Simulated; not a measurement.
One start relaxed at several levels (unnamed code in cc-pVDZ; correlated levels with the program's default frozen cores; the program runs restricted): OH2, start shape: bent 90.

```xyz
3

O      0.0000     0.0000    -0.4846
H      0.7269     0.0000     0.2423
H     -0.7269     0.0000     0.2423
```
Charge 0, spin multiplicity 1.

FCI started from a stationary point reached with frozen-core CCSD(T)/cc-pVDZ. Bonds are judged by distance (1.2 times the sum of covalent radii, 1.32 for bridging hydrogen, 1.5 where pieces are held stiffly; atoms across a flat four-ring of two O, N, S or halogen bridges, and doubly bridged s-block atoms, are not joined).

```csv
level,first stationary point,lowering from it (kcal/mol),final structure,point group,O–H bonds (Å),lowest mode (cm⁻¹),"rough cost (core-s, shared machine)"
HF,minimum,0.0,"same bonds, bent, 105°",C2v,0.946,1776,3
r2SCAN,minimum,0.0,"same bonds, bent, 102°",C2v,0.967,1673,4
MP2,minimum,0.0,"same bonds, bent, 102°",C2v,0.965,1678,4
CCSD(T),minimum,0.0,"same bonds, bent, 102°",C2v,0.966,1690,8
FCI,minimum,0.0,"same bonds, bent, 102°",C2v,0.967,1689,3000 (from a pre-relaxed start)
```

FCI: Full CI is exact only within this basis and frozen core, and gives the lowest state of the symmetry of its starting determinant.
